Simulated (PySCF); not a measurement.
CHO₂ (SMILES O=[C]O), doublet, at a GFN2-xTB geometry. Base run: MP2/def2-TZVP (PySCF).

Here is a job for PySCF.
```python
from pyscf import gto, scf, mp

mol = gto.Mole()
mol.atom = '''
    O    -1.03300099   -0.39412693   -0.00168439
    C    -0.02709385    0.41048045   -0.01284311
    O     1.15649400    0.25596664    0.00752085
    H    -0.82538098   -1.35760035    0.03036691
'''
mol.basis = 'def2-tzvp'
mol.spin = 1
mol.verbose = 3
mol.build()

mf = scf.UHF(mol)
mf.kernel()

pt = mp.MP2(mf)
pt.kernel()
print('E(MP2) = %.10f' % pt.e_tot)
mf.analyze()
```

Each row names what was changed in the base input (with any setting that the change needs).

```csv
change,ΔE vs base (kcal/mol),SCF-reference <S^2>,SCF cycles,SCF-reference dipole (D)
base,0.000,0.763,16,2.62
charge = 2; multiplicity = 2,771.1,1.332,50,-
charge = 1; multiplicity = 1,216.4,0.000,13,-
charge = -1; multiplicity = 1,[?],0.000,11,-
charge = 1; multiplicity = 3,[?],[?],18,-
charge = 0; multiplicity = 6,386.2,8.772,17,3.83
charge = 0; multiplicity = 4,170.9,3.768,16,2.00
```

Question: Some entries are withheld; supply them.

Answer: 
- charge = -1; multiplicity = 1, ΔE vs base (kcal/mol): -3.77
- charge = 1; multiplicity = 3, ΔE vs base (kcal/mol): 315.4
- charge = 1; multiplicity = 3, SCF-reference <S^2>: 2.061

Open shells are given as the SCF converged; they aren't shown to be the lowest states, and a large step between rows can be another state.

All states are at the same geometry, so the differences are vertical. Another spin state of an ion may lie lower. Anions depend strongly on diffuse functions, and one that lies above the neutral species isn't bound at this level. A row whose <S^2> is well above S(S+1) is a mixture of spin states.
